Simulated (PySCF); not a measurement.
Molecule: `N#CCC1CC1`, C5H7N.

Bonds (- single, = double, # triple, : aromatic): N1#C2, C2-C3, C3-C4, C4-C5, C5-C6, C6-C4. C3 carries H7, H8; C4 carries H9; C5 carries H10, H11; C6 carries H12, H13. H11, H12 are cis to C3 on the ring; H10, H13 are trans to C3 on the ring.

Frames of a GFN2-xTB Langevin trajectory at 300 K; GIAO PBE0/pcSseg-1 shieldings in PySCF 2.14.0 with density-fitted response routines, gas phase, non-relativistic; equivalent atoms averaged within each frame.

δ = σ(ref) − σ, references computed at the same level: $^{15}$N (267.73 ppm) vs NH3; $^{13}$C (186.93 ppm) and $^{1}$H (31.72 ppm) against TMS. The references are static minima.

How do the shifts (ppm) fluctuate along the trajectory?

## Answers


```
         time (fs)     N1     C2    C3    C4  C5/C6  H7/H8  H10/H13    H9  H11/H12
optimised geometry  298.4  123.6  23.0  11.8    7.1   1.98     0.68  1.00     0.21
               250  292.0  118.8  20.4  11.0    6.5   2.35     1.06  0.28     0.17
               425  291.8  121.1  21.3  11.3    9.7   2.01     1.08  0.25     1.17
               625  283.5  118.6  22.1   8.5   11.7   2.77     1.32  0.93    -0.25
               800  296.2  122.5  23.6   4.7    8.0   2.56     0.96  0.39     0.24
              1000  301.5  122.9  21.8  12.4    3.3   1.50     0.41  0.51     0.19
    mean of frames  293.0  120.8  21.8   9.6    7.8   2.24     0.97  0.47     0.30
standard deviation    6.6    2.0   1.2   3.1    3.2   0.50     0.34  0.28     0.52
```

5 frames give an uncertainty of the mean of about the standard deviation over 2.2 at best, since frames this close in time may not be independent; classical motion lacks zero-point vibration, and the reference would need the same averaging.

Timing: 6 timed runs behind this (PBE0/pcSseg-1 NMR shielding; inputs of 13 atoms) took 12 to 20 s of wall time each (median 19 s), on one thread of Arm Neoverse N1 (where recorded). Some hosts were shared with other jobs, which can slow a run.
